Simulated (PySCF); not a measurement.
# Frontier levels across methods

Compound: C4H10S.
Geometry (PBE0-D3(BJ)/def2-SVP, Å), atoms numbered from 1 in this order:
```
atom  x, y, z in Å
C1    -2.0603    0.6715    0.4674
C2    -0.9282    0.0409   -0.3281
C3     0.3667   -0.0787    0.4661
C4     1.4968   -0.7049   -0.3323
S5     3.0375   -0.9516    0.6016
H6    -2.2896    0.0823    1.3697
H7    -2.9833    0.7428   -0.1274
H8    -1.7975    1.6893    0.7980
H9    -0.7425    0.6329   -1.2419
H10   -1.2330   -0.9615   -0.6773
H11    0.6789    0.9226    0.8139
H12    0.1988   -0.6756    1.3788
H13    1.7098   -0.1241   -1.2441
H14    1.2180   -1.7177   -0.6664
H15    3.2951    0.3558    0.8235
```

Basis pcSseg-1 throughout (PySCF), one geometry. Isolated species at its PBE0-D3(BJ)/def2-SVP geometry (one conformer only).

Question: How do the orbital energies, the gap and the dipole change with the method?

Answer: 
```
   method                    kind  HOMO (eV)  LUMO (eV)  gap (eV)  μ (D)  SCF cycles
     BLYP                     GGA      -5.30      -0.19      5.11   1.72          14
    B97-D                     GGA      -5.45      -0.17      5.28   1.79          13
     OPBE                     GGA      -5.47      -0.10      5.37   1.86          14
      PBE                     GGA      -5.47      -0.27      5.20   1.80          13
      KT3                     GGA      -5.55      -0.33      5.23   1.75          13
      KT2                     GGA      -5.56      -0.35      5.21   1.79          14
      LDA                     LDA      -5.58      -0.45      5.13   1.86          13
     BP86                     GGA      -5.58      -0.30      5.28   1.83          13
    B3LYP           global hybrid      -6.49       0.38      6.86   1.78          12
    B97-2           global hybrid      -6.50       0.62      7.13   1.86          12
     PBE0           global hybrid      -6.75       0.65      7.39   1.87          12
 mPW1PW91           global hybrid      -6.78       0.65      7.43   1.87          12
BHandHLYP           global hybrid      -7.87       1.51      9.38   1.84          12
CAM-B3LYP  range-separated hybrid      -8.09       1.64      9.74   1.81          12
  wB97X-D  range-separated hybrid      -8.67       2.44     11.10   1.90          13
  LC-wPBE  range-separated hybrid      -9.54       2.92     12.46   1.90          12
       HF            Hartree–Fock      -9.65       3.81     13.46   1.94          10
```

The HOMO spans 4.35 eV, from BLYP down to HF, and the gap runs from 5.11 eV (BLYP) to 13.46 eV (HF). Over the methods BLYP (0 %), B97-D (0 %), OPBE (0 %), PBE (0 %), KT3 (0 %), KT2 (0 %), LDA (0 %), BP86 (0 %), B3LYP (20 %), B97-2 (21 %), PBE0 (25 %), mPW1PW91 (25 %), BHandHLYP (50 %), HF (100 %), a straight line through the gap against the share of exact exchange rises by 0.83 eV for each 10 % (correlation coefficient 0.999). The dipole ranges from 1.72 D (BLYP) to 1.94 D (HF). This basis has no diffuse functions.

The vertical ΔSCF ionisation energy at PBE0/def2-SVPD is 9.06 eV; −ε(HOMO) comes closest to it with wB97X-D (8.67 eV).

Timing: 18 timed runs behind this (inputs of 15 atoms) took 12 to 51 s of wall time each (median 29 s), on one thread of Arm Neoverse V1 or Arm Neoverse V2 (where recorded). For example: HF/pcSseg-1 NMR shielding, 12 s; wB97X-D/pcSseg-1 NMR shielding, 16 s; B3LYP/pcSseg-1 NMR shielding, 24 s; B97-D/pcSseg-1 NMR shielding, 40 s; BP86/pcSseg-1 NMR shielding, 44 s; TDDFT PBE0/def2-SVPD, 51 s. Each time covers all that its run computed. Some hosts were shared, so the times are rough.
